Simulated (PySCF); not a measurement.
These compounds are isomers of formula C10H9N.

A. SMILES c1cc(C=C)cn2c1ccc2
B. `C=Nc1cccc(C#CC)c1`
C. `c1ccc(-n2cccc2)cc1`
D. 3-methylquinoline (Cc1cnc2ccccc2c1)

Spectrum 1. 13C{1H} NMR (computed): δ 156.5 (CH), 151.0 (C), 140.6 (CH), 138.2 (CH), 135.2 (C), 134.0 (CH), 132.7 (CH), 132.2 (CH), 132.0 (C), 21.4 (CH3).

Spectrum 2. 13C{1H} NMR (computed): δ 157.2 (C), 154.5 (CH2), 135.7 (CH), 134.2 (CH), 129.9 (C), 129.3 (CH), 124.5 (CH), 96.0 (C), 87.3 (C), 5.8 (CH3).

Spectrum 3. 13C{1H} NMR (computed): δ 141.3 (CH), 137.0 (C), 129.7 (CH), 127.5 (C), 125.4 (CH), 121.8 (CH), 117.0 (CH), 116.8 (CH2), 114.6 (CH), 106.2 (CH).

Spectrum 4. 13C{1H} NMR (computed): δ 146.7 (C), 135.3 (CH), 130.5 (CH), 125.8 (CH), 121.7 (CH), 117.5 (CH).

One averaged value for each set of equivalent atoms, no relativistic terms, a single conformation, no solvent model. Shielding tensors at PBE0/pcSseg-1 (GIAO); coordinates at the GFN2-xTB level; PySCF 2.14.0 with density-fitted response routines.

Shifts are taken against calculated references (same method and geometry level): 13C (σref 186.93) against TMS. Shifts are as computed. Against solution values, carbons near 30 ppm lie about +3 ppm off and those near 130 ppm about +5 ppm. Of 1211 compounds with measured shifts, 218 miss one by over three times the rms of a fit or turn the order of signals round; such compounds aren't used in these exercises.

Problem. Which spectrum belongs to which compound?

Solution. 1–D, 2–B, 3–A, 4–C.

- Spectrum 1 (D): 10 13C signals; δC 156.5 is an aromatic CH next to a ring nitrogen; δC 138.2 is an aromatic CH.
- Spectrum 2 (B): 10 13C signals; δC 157.2 is an aromatic carbon bearing nitrogen; δC 135.7 is an aromatic CH.
- Spectrum 3 (A): 10 13C signals; δC 141.3 is an alkene CH; δC 116.8 is a terminal =CH2 carbon.
- Spectrum 4 (C): 6 13C signals; δC 146.7 is an aromatic carbon bearing nitrogen; δC 135.3 is an aromatic CH.

Timing: 4 timed runs behind this (PBE0/pcSseg-1 NMR shielding; inputs of 20 atoms) needed 45 to 81 s of wall time each, on one thread (processor not recorded).
